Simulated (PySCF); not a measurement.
Compound: C₄H₉O (doublet state).
Geometry (GFN2-xTB, Å), atoms numbered from 1 in this order:
```
atom  x, y, z in Å
C1     1.541   -0.364    0.990
C2     0.745    0.627    0.234
C3    -0.731    0.656    0.252
C4    -1.340    0.016   -1.024
O5    -1.069   -1.357   -1.111
H6     2.225   -0.916    0.336
H7     2.175    0.126    1.738
H8     0.898   -1.073    1.506
H9     1.266    1.316   -0.411
H10   -1.098    1.686    0.292
H11   -1.115    0.109    1.115
H12   -2.428    0.106   -1.008
H13   -0.954    0.544   -1.909
H14   -0.115   -1.477   -1.036
```

The hyperfine couplings belong to this conformer and change with its torsions.

The species is `C[CH]CCO` [radical].

Method: UKS B3LYP, pcH-1 on C H O, non-relativistic, mean-field spin-orbit, GIAO (PySCF 2.14.0). Geometry: GFN2-xTB, one conformer, isolated molecule. The geometry wasn't refined by DFT: couplings that depend on bond lengths, twists or pyramidal angles can differ widely from those at the functional's own minimum. Stability of the SCF solution: not tested.

The Mulliken spin populations are largest on C2 (+1.02), C1 (-0.09) and C3 (-0.09). C2 is the only atom above +0.15. The positive populations add up to 1.22 and the negative ones to -0.22, together 2S = 1. The angles at C2 add up to 359.9°, so it is planar; its axial dipolar tensor and the negative coupling of its proton fit spin in a p orbital normal to that plane.

Question: McConnell's relation a(H) = Q·ρ ties the coupling of a proton on a planar π carbon to the spin population of that carbon. What Q do the computed values give?

Answer: 
```csv
H,C,ρ(C),a(H) (G),a/ρ (G)
H9,C2,+1.019,-21.86,-21.5
```

One proton gives one ratio, Q = -21.5 G, and no test of linearity.

Question: How do the β-proton couplings of this frozen conformer go with θ, the angle between the C–H bond and the normal to the plane of the spin centre's three neighbours, both seen down the bond from centre to carbon?

Answer: 
```tsv
β H	on	centre	θ (°)	cos²θ	a (G)
H6	C1	C2	36	0.65	+37.15
H7	C1	C2	26	0.81	+48.54
H8	C1	C2	85	0.01	+1.84
H10	C3	C2	48	0.45	+26.24
H11	C3	C2	73	0.09	+4.30
```

Fitting the Heller–McConnell form a = ρ(B0 + B2 cos²θ), with Mulliken ρ = 1.02, gives B0 = 0.3 G and B2 = 57.2 G, with a largest miss of 1.2 G. By this fit the coupling would be 58.6 G at θ = 0° and 0.3 G at 90°.

Question: What would the freely rotating methyl group on C1 show?

Answer: Three equal couplings, a 1:3:3:1 quartet. The mean of the three values of this geometry estimates the splitting: 29.2 G, or 81.8 MHz (three bonds 120° apart have a mean cos²θ of 1/2 at any torsion).

Couplings in gauss use g_iso = 2.0027.

Hardware: one thread, Arm Neoverse V1 (aarch64), on a shared host. Cost: 30 s (grids of density and orbitals included), 0.86 GiB resident at most.
